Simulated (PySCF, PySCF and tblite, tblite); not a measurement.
# C₅H₅N: conformers and averaged spectra, part 2 of 2

PySCF and tblite. Atoms count from 0. Earlier steps stand in the parts before.

### 8 Single-point energy, conformer 2: PBE0/def2-TZVP

Job settings and geometry (Å):

```
{"job": {"xc": "PBE0", "basis": "def2-TZVP", "kind": "sp"}, "charge": 0, "multiplicity": 1}
C      2.623173    -0.268319     0.568398
C      1.444285    -0.452628     0.365374
C      0.022911    -0.653770     0.124057
C     -0.758465     0.669691     0.164736
C     -2.183695     0.476511    -0.068617
N     -3.312291     0.302761    -0.254797
H      3.670409    -0.110267     0.748275
H     -0.122661    -1.138543    -0.855022
H     -0.386744    -1.347371     0.876386
H     -0.367202     1.365094    -0.594132
H     -0.624297     1.159511     1.141844
```

The log of the run:

```text
coarse grid: 9592 points
cycle   1  E = -247.9407842523  dE =  6.980e-01  |g| = 5.019e-01  |ddm| = 3.405e+00
cycle   2  E = -247.7901442851  dE =  1.506e-01  |g| = 9.715e-01  |ddm| = 2.017e+00
cycle   3  E = -247.9972037955  dE = -2.071e-01  |g| = 1.638e-01  |ddm| = 1.443e+00
cycle   4  E = -248.0032425694  dE = -6.039e-03  |g| = 3.708e-02  |ddm| = 1.751e-01
cycle   5  E = -248.0034994192  dE = -2.568e-04  |g| = 1.901e-02  |ddm| = 4.690e-02
cycle   6  E = -248.0035787323  dE = -7.931e-05  |g| = 5.391e-03  |ddm| = 1.331e-02
cycle   7  E = -248.0035859125  dE = -7.180e-06  |g| = 1.100e-03  |ddm| = 4.891e-03
final grid: 93896 points
cycle   8  E = -247.9907353530  dE = -4.487e-05  |g| = 5.032e-03  |ddm| = 1.185e-01
cycle   9  E = -247.9907359690  dE = -6.160e-07  |g| = 4.730e-03  |ddm| = 1.226e-02
cycle  10  E = -247.9907412623  dE = -5.293e-06  |g| = 8.546e-04  |ddm| = 5.157e-03
cycle  11  E = -247.9907413711  dE = -1.088e-07  |g| = 5.115e-04  |ddm| = 7.936e-04
cycle  12  E = -247.9907414320  dE = -6.090e-08  |g| = 1.158e-04  |ddm| = 4.039e-04
cycle  13  E = -247.9907414349  dE = -2.839e-09  |g| = 3.841e-05  |ddm| = 1.604e-04
cycle  14  E = -247.9907414351  dE = -2.697e-10  |g| = 1.647e-05  |ddm| = 3.795e-05
converged SCF energy = -247.9907414351
```

Run time: 7.7 s. Hardware: 1 thread of Arm Neoverse V1, shared host; peak memory 0.88 GiB.

Key values: HOMO -8.25 eV, LUMO 0.27 eV; dipole 3.53 D.

### 9 Couplings, conformer 1: B3LYP/pcSseg-1+pcJ-1

Job settings and geometry (Å):

```
{"job": {"xc": "B3LYP", "basis": {"default": "pcSseg-1", "H": "pcJ-1"}, "nuclei": ["H", "F", "P", "Si", "B"], "kind": "j"}, "charge": 0, "multiplicity": 1}
C      2.379596     0.425461     0.190325
C      1.334734    -0.184463     0.171138
C      0.063507    -0.894031     0.140552
C     -1.102074    -0.034636    -0.374757
C     -1.414371     1.094418     0.493363
N     -1.663595     1.981949     1.192005
H      3.306885     0.967229     0.212918
H      0.152297    -1.778074    -0.511738
H     -0.173700    -1.271642     1.148311
H     -2.006610    -0.656204    -0.467563
H     -0.871243     0.352663    -1.379002
```

The log of the run:

```text
coarse grid: 9592 points
cycle   1  E = -248.0726796860  dE =  6.669e-01  |g| = 5.207e-01  |ddm| = 3.164e+00
cycle   2  E = -247.8805103166  dE =  1.922e-01  |g| = 1.063e+00  |ddm| = 1.375e+00
cycle   3  E = -248.1332472515  dE = -2.527e-01  |g| = 1.984e-01  |ddm| = 9.338e-01
cycle   4  E = -248.1424032823  dE = -9.156e-03  |g| = 3.903e-02  |ddm| = 1.713e-01
cycle   5  E = -248.1425520500  dE = -1.488e-04  |g| = 3.075e-02  |ddm| = 4.464e-02
cycle   6  E = -248.1427766202  dE = -2.246e-04  |g| = 4.965e-03  |ddm| = 2.176e-02
cycle   7  E = -248.1427829202  dE = -6.300e-06  |g| = 7.736e-04  |ddm| = 4.438e-03
final grid: 93896 points
cycle   8  E = -248.1929187140  dE = -2.499e-05  |g| = 3.860e-03  |ddm| = 2.271e-02
cycle   9  E = -248.1929182485  dE =  4.654e-07  |g| = 4.109e-03  |ddm| = 6.603e-03
cycle  10  E = -248.1929224724  dE = -4.224e-06  |g| = 7.563e-04  |ddm| = 3.448e-03
cycle  11  E = -248.1929225794  dE = -1.070e-07  |g| = 3.731e-04  |ddm| = 7.393e-04
cycle  12  E = -248.1929226094  dE = -2.997e-08  |g| = 8.586e-05  |ddm| = 2.499e-04
cycle  13  E = -248.1929226109  dE = -1.491e-09  |g| = 3.467e-05  |ddm| = 7.663e-05
cycle  14  E = -248.1929226111  dE = -2.339e-10  |g| = 1.271e-05  |ddm| = 2.947e-05
converged SCF energy = -248.1929226111

Indirect spin-spin couplings (Hz)
  i      j    bonds     total        FC       PSO       DSO        SD
  6 H    7 H    4     -4.323    -4.078     1.301    -1.545         -
  6 H    8 H    4     -4.207    -3.966     1.283    -1.524         -
  6 H    9 H    5     -0.272    -0.055     1.083    -1.301         -
  7 H    8 H    2    -19.436   -19.383     2.094    -2.146         -
  7 H    9 H    3      5.113     5.125     0.153    -0.165         -
  7 H   10 H    3      3.865     3.927     0.424    -0.486         -
  8 H    9 H    3      3.434     3.497     0.405    -0.468         -
  8 H   10 H    3     15.458    15.801     2.449    -2.792         -
  9 H   10 H    2    -18.857   -18.787     2.135    -2.205         -
```

Run time: 8.8 s. Hardware: 1 thread of Arm Neoverse V1, shared host; peak memory 0.73 GiB.

This run: HOMO -7.87 eV, LUMO 0.06 eV; dipole 3.96 D.

### 10 Couplings, conformer 2: B3LYP/pcSseg-1+pcJ-1

Job settings and geometry (Å):

```
{"job": {"xc": "B3LYP", "basis": {"default": "pcSseg-1", "H": "pcJ-1"}, "nuclei": ["H", "F", "P", "Si", "B"], "kind": "j"}, "charge": 0, "multiplicity": 1}
C      2.623173    -0.268319     0.568398
C      1.444285    -0.452628     0.365374
C      0.022911    -0.653770     0.124057
C     -0.758465     0.669691     0.164736
C     -2.183695     0.476511    -0.068617
N     -3.312291     0.302761    -0.254797
H      3.670409    -0.110267     0.748275
H     -0.122661    -1.138543    -0.855022
H     -0.386744    -1.347371     0.876386
H     -0.367202     1.365094    -0.594132
H     -0.624297     1.159511     1.141844
```

The log of the run:

```text
coarse grid: 9592 points
cycle   1  E = -248.0764782789  dE =  6.645e-01  |g| = 5.153e-01  |ddm| = 3.248e+00
cycle   2  E = -247.8894871617  dE =  1.870e-01  |g| = 1.053e+00  |ddm| = 1.441e+00
cycle   3  E = -248.1355661543  dE = -2.461e-01  |g| = 1.877e-01  |ddm| = 9.777e-01
cycle   4  E = -248.1438131663  dE = -8.247e-03  |g| = 3.415e-02  |ddm| = 1.581e-01
cycle   5  E = -248.1439792981  dE = -1.661e-04  |g| = 2.318e-02  |ddm| = 4.124e-02
cycle   6  E = -248.1441014970  dE = -1.222e-04  |g| = 5.846e-03  |ddm| = 1.791e-02
cycle   7  E = -248.1441101500  dE = -8.653e-06  |g| = 9.884e-04  |ddm| = 4.982e-03
final grid: 93896 points
cycle   8  E = -248.1942633467  dE = -2.592e-05  |g| = 3.918e-03  |ddm| = 2.218e-02
cycle   9  E = -248.1942624638  dE =  8.830e-07  |g| = 4.377e-03  |ddm| = 6.329e-03
cycle  10  E = -248.1942670880  dE = -4.624e-06  |g| = 8.195e-04  |ddm| = 3.339e-03
cycle  11  E = -248.1942672221  dE = -1.340e-07  |g| = 3.276e-04  |ddm| = 7.580e-04
cycle  12  E = -248.1942672445  dE = -2.245e-08  |g| = 8.003e-05  |ddm| = 2.420e-04
cycle  13  E = -248.1942672458  dE = -1.308e-09  |g| = 3.393e-05  |ddm| = 7.119e-05
cycle  14  E = -248.1942672460  dE = -2.295e-10  |g| = 1.157e-05  |ddm| = 2.996e-05
converged SCF energy = -248.1942672460

Indirect spin-spin couplings (Hz)
  i      j    bonds     total        FC       PSO       DSO        SD
  6 H    7 H    4     -4.295    -4.053     1.286    -1.528         -
  6 H    8 H    4     -4.302    -4.060     1.285    -1.527         -
  7 H    8 H    2    -19.507   -19.478     2.027    -2.056         -
  7 H    9 H    3      4.726     4.790     0.395    -0.459         -
  7 H   10 H    3     15.550    15.895     2.447    -2.792         -
  8 H    9 H    3     15.548    15.893     2.446    -2.792         -
  8 H   10 H    3      4.605     4.672     0.406    -0.473         -
  9 H   10 H    2    -19.401   -19.360     2.059    -2.100         -
```

Run time: 8.8 s. Hardware: 1 thread of Arm Neoverse V1, shared host; peak memory 0.73 GiB.

This run: HOMO -8.00 eV, LUMO 0.14 eV; dipole 3.51 D.

### 11 Averages: properties at PBE0/pcSseg-1

Job settings and geometry (Å):

```
{"job": {"study": "conf", "smiles": "C#CCCC#N", "search": {"seed": 1500, "n_embed": 90, "ff_keep": 14, "window": 4.0, "nmax": 7, "temps": [150, 200, 250, 298.15, 400], "t_ref": 298.15, "order": 0.001, "geom": true}, "level": {"nmr": {"xc": "PBE0", "basis": "pcSseg-1"}, "sp": {"xc": "PBE0", "basis": "def2-TZVP"}, "j": {"xc": "B3LYP", "basis": {"default": "pcSseg-1", "H": "pcJ-1"}, "nuclei": ["H", "F", "P", "Si", "B"], "top": 4}}, "kind": "conf"}, "charge": 0, "multiplicity": 1}
C      2.623173    -0.268319     0.568398
C      1.444285    -0.452628     0.365374
C      0.022911    -0.653770     0.124057
C     -0.758465     0.669691     0.164736
C     -2.183695     0.476511    -0.068617
N     -3.312291     0.302761    -0.254797
H      3.670409    -0.110267     0.748275
H     -0.122661    -1.138543    -0.855022
H     -0.386744    -1.347371     0.876386
H     -0.367202     1.365094    -0.594132
H     -0.624297     1.159511     1.141844
```

The log of the run:

```text
conformer  sym    E(xTB)   E(DFT)   G(298.15 K)  weight  dipole/D
    1     C1      0.529    0.764    0.322   0.3672    4.035
    2     Cs      0.000    0.000    0.000   0.6328    3.527

mean shielding (ppm) by class
class atoms           150 K      200 K      250 K   298.15 K      400 K
  0 C  0            106.696    106.623    106.563    106.518    106.454
  1 C  1            101.079    101.112    101.138    101.157    101.186
  2 C  2            165.987    165.998    166.006    166.013    166.022
  3 C  3            166.095    166.043    166.001     165.97    165.925
  4 C  4             61.658     61.646     61.636     61.629     61.618
  5 N  5             -41.33    -41.441    -41.531    -41.598    -41.695
  6 H  6             29.263     29.255      29.25     29.245     29.239
  7 H  7,8           28.849     28.859     28.867     28.873     28.881
  8 H  9,10          29.048     29.056     29.062     29.067     29.074
```

The search (ETKDG and KDG, MMFF94s, GFN2-xTB) embedded 90 structures, kept 2 distinct ones after the force field and 2 after xTB; 2 were carried on (window 4.0 kcal/mol at the search's own energies). Energies: PBE0/def2-TZVP with D3(BJ).

The conformers at 298 K:

| no. | group | mirror pair | ΔE xTB | ΔE DFT | ΔG | weight (%) | μ (D) | C1–C2–C3–C4 (°) | A, B, C (GHz) |
| --- | --- | --- | --- | --- | --- | --- | --- | --- | --- |
| 1 | C1 | yes | 0.53 | 0.76 | 0.32 | 36.7 | 4.04 | -65 | 6.68, 2.36, 1.86 |
| 2 | Cs | no | 0.00 | 0.00 | 0.00 | 63.3 | 3.53 | -180 | 25.62, 1.47, 1.41 |

Energies in kcal/mol. ΔG holds xTB vibrations and rotation, symmetry numbers and mirror pairs.

Weights (%) by temperature:

| no. | 150 K | 200 K | 250 K | 298 K | 400 K |
| --- | --- | --- | --- | --- | --- |
| 2 | 86.8 | 77.0 | 69.1 | 63.3 | 54.8 |
| 1 | 13.2 | 23.0 | 30.9 | 36.7 | 45.2 |

How the weights hang on the way they are made:

| scheme | 2 | 1 | mean μ (D) |
| --- | --- | --- | --- |
| DFT free energy | 63 | 37 | 3.71 |
| DFT energy, symmetry counted | 64 | 36 | 3.71 |
| DFT energy alone | 78 | 22 | 3.64 |
| xTB energy, symmetry counted | 55 | 45 | 3.76 |
| xTB free energy | 54 | 46 | 3.76 |
| lowest conformer only | 100 | 0 | 3.53 |
| equal weights | 50 | 50 | 3.78 |

Shifts against references run at the same level (¹⁵N NH3 265.7, ¹H TMS 31.27, ¹³C TMS 184.4 ppm of shielding), by class of atoms, at 298 K:

| atoms | environment | no. 2 | no. 1 | average |
| --- | --- | --- | --- | --- |
| C4 | nitrile carbon | 122.7 | 122.9 | 122.8 |
| C1 | alkyne carbon | 83.4 | 83.0 | 83.3 |
| C0 | terminal alkyne carbon | 77.6 | 78.4 | 77.9 |
| C3 | sp3 CH2 α to a nitrile | 18.2 | 18.8 | 18.4 |
| C2 | propargylic sp3 CH2 | 18.4 | 18.3 | 18.4 |
| H7, H8 | hydrogen on a propargylic sp3 CH2 | 2.43 | 2.33 | 2.39 |
| H9, H10 | hydrogen on an sp3 CH2 α to a nitrile | 2.23 | 2.15 | 2.20 |
| H6 | hydrogen on a terminal alkyne carbon | 2.00 | 2.07 | 2.02 |
| N5 | nitrile nitrogen | 306.9 | 308.0 | 307.3 |

Couplings (Hz, B3LYP/pcSseg-1+pcJ-1; one pair named for each class, the eight largest averages at most for each number of bonds), from conformers that hold 100 % of the weight:

| pair | bonds | no. 2 | no. 1 | average |
| --- | --- | --- | --- | --- |
| H7–H8 | 2 | -19.5 | -19.4 | -19.5 |
| H9–H10 | 2 | -19.4 | -18.9 | -19.2 |
| H7–H10 | 3 | 15.6 | 3.6 | 11.2 |
| H7–H9 | 3 | 4.7 | 10.3 | 6.7 |
| H6–H7 | 4 | -4.3 | -4.3 | -4.3 |

Effective distances for nuclear Overhauser effects, ⟨r⁻⁶⟩^(−1/6) as a mean over all pairs of two classes, so longer than the nearest pair where a class holds remote atoms (Å): H7···H9 2.66.

### 12 Summary of results

The summary covers parts 1 to 2.

| quantity | value |
| --- | --- |
| conformers | 2; the first in weight is no. 2 (Cs), 63 % at 298 K |
| root-mean-square dipole | 3.72 D |
| averaged ¹³C shifts (PBE0/pcSseg-1) | 122.8, 83.3, 77.9, 18.4, 18.4 ppm |
| averaged ¹H shifts (PBE0/pcSseg-1) | 2.39, 2.20, 2.02 ppm |

What this shows: At 298 K conformer 2 holds 63 % of the ensemble (87 % at 150 K, 55 % at 400 K). Among conformers over 5 %, H7, H8 differ by 0.10 ppm, while the average moves by 0.03 ppm from 150 to 400 K. Among vicinal couplings, H7–H10 differs most between the conformers listed (15.6 for no. 2, 3.6 for no. 1; average 11.2 Hz).
